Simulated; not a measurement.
Property card for ZrH2

ZrH₂:
```cif
data_H2Zr
_chemical_formula_sum 'H2 Zr1'
_space_group_name_H-M_alt 'P 1'
_space_group_IT_number 1
_cell_length_a 3.33276
_cell_length_b 3.33276
_cell_length_c 3.33276
_cell_angle_alpha 116.213
_cell_angle_beta 116.213
_cell_angle_gamma 96.695
loop_
_space_group_symop_operation_xyz
  'x, y, z'
loop_
_atom_site_label
_atom_site_type_symbol
_atom_site_fract_x
_atom_site_fract_y
_atom_site_fract_z
_atom_site_occupancy
H1 H 0.75000 0.25000 0.50000 1
H2 H 0.25000 0.75000 0.50000 1
Zr1 Zr 0.00000 0.00000 0.00000 1
```

Space group I4/mmm (No. 139); conventional cell a = b = 3.5217 Å, c = 4.4300 Å, α = β = γ = 90.00°.

Method: the unnamed program at the r²SCAN level (PAW). The cell and atoms are relaxed at this level. Other levels are named where they apply.

### Cell and energy

| Property | Result |
|---|---|
| Volume per atom | 9.16 Å³ |
| Density | 5.64 g/cm³ |
| Formation energy from the elements (no fitted shifts) | -0.64 eV/atom |

### Electronic structure

| Quantity | Result |
|---|---|
| Electronic character | metallic (no gap) |
| Density of states at the Fermi level | 0.17 states/eV per atom (mean over ±0.08 eV) |
| Gap with spin–orbit coupling | none (metallic) |

### Mechanics

| Property | Value |
|---|---|
| Bulk modulus (Birch–Murnaghan fit) | 137 GPa |
| Pressure derivative B′ | 3.7 |

### Charges

| Quantity | Result |
|---|---|
| Bader charges | H -0.80, Zr +1.60 e |

Measured values beside these (the calculation is for a static lattice, so differences also hold thermal and zero-point effects unless the basis says static lattice):

| quantity | measured | r²SCAN | basis and source |
|---|---|---|---|
| ΔH_f (eV/atom) | -0.58 | -0.64 | room temperature; 298 K; as given in CRC Handbook of Chemistry and Physics, Standard Thermodynamic Properties of Chemical Substances |

The workflow started from an entry of the Crystallography Open Database (COD). Whether it is the stable phase at ambient conditions was not checked. Symmetry was held in the r²SCAN relaxation; its stability against distortions is not shown here. No spin polarisation was allowed. The references are the lowest solids computed at this level, not always the standard phases (solids in place of the gases). Spin–orbit coupling is left out wherever it is not named.

Potentials: the later of the program's two PAW sets.
